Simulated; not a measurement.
Stretching the Li1–H2 bond in LiH (multiplicity 1 held). Energies count from the point at 1.591 Å.


R- and RO- levels are restricted; in cc, def2 and unpolarised 6-31G sets they are followed outwards from rest. U- levels take the lowest unrestricted solution at each point, which mixes spins at long bonds. Active spaces are followed from rest. Full CI gives the lowest state of the spin. Levels need not reach the same state.

Cores are frozen in the correlated methods.

Codes used: the program.

The comparison value is 56.35 kcal/mol (FCI/cc-pVTZ). Full CI is exact for the correlated electrons in its own basis alone.

Problem. Order these levels by the size of their error in the energy at R = 6.363 Å, against full CI in the same basis, smallest first: U-SCS-MP2/cc-pVTZ, R-MP2/cc-pVTZ, CASSCF(2,2)/cc-pVTZ, R-HF/cc-pVTZ, U-HF/cc-pVTZ. Give each level's value less the comparison value.

Solution. U-SCS-MP2/cc-pVTZ (-1.93 kcal/mol), CASSCF(2,2)/cc-pVTZ (-12.17 kcal/mol), U-HF/cc-pVTZ (-22.40 kcal/mol), R-MP2/cc-pVTZ (23.11 kcal/mol), R-HF/cc-pVTZ (49.89 kcal/mol)

Doubts at one or more of the structures used: a spin-contaminated determinant (U-SCS-MP2/cc-pVTZ, U-HF/cc-pVTZ); a restricted determinant that unrestricted orbitals would lower (R-MP2/cc-pVTZ, R-HF/cc-pVTZ).
